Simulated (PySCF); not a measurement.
These 3 structures share the formula C4H9NO. The calculation used PySCF 2.14.0, PBE0-D3(BJ)/def2-SVP geometry optimisation, gas phase. One conformer each; no zero-point energy, no entropy. No frequencies were run at this level. Point groups hold within 0.08 Å.

Question: Order them by energy at this level, lowest first, and give relative energies in kcal/mol.
A. `[CH3:1][CH2:2][CH2:3][C:4]([NH2:5])=[O:6]` with C1–C2–C3–C4 -176°, C2–C3–C4–N5 -171°
B. `[CH3:1][CH2:2][N:3]([CH3:4])[CH:5]=[O:6]` with C1–C2–N3–C4 80°, C2–N3–C5–O6 0°
C. `[CH3:1][CH2:2][NH:3][C:4]([CH3:5])=[O:6]` with C1–C2–N3–C4 -111°, C2–N3–C4–C5 177° (N-ethylacetamide)

Answer: A (0.0), C (2.6), B (11.7).

As drawn, the lowest has an N–H bond, which the highest lacks.

```csv
SMILES,E (Eh),E rel (kcal/mol),dipole (D),point group,"A, B, C (MHz)"
CCCC(N)=O,-287.31218,0.0,3.61,–,"8817, 1845, 1573"
CCNC(C)=O,-287.30802,2.6,3.66,C1,"7559, 2052, 1806"
CCN(C)C=O,-287.29359,11.7,3.75,C1,"4380, 3190, 2079"
```

Time and hardware: 3 timed runs behind this (PBE0-D3(BJ)/def2-SVP geometry optimisation; inputs of 15 atoms) needed 36 to 84 s of wall time each, on one thread of Arm Neoverse V1 or Intel Xeon Platinum 8375C. The hosts were shared with other jobs.
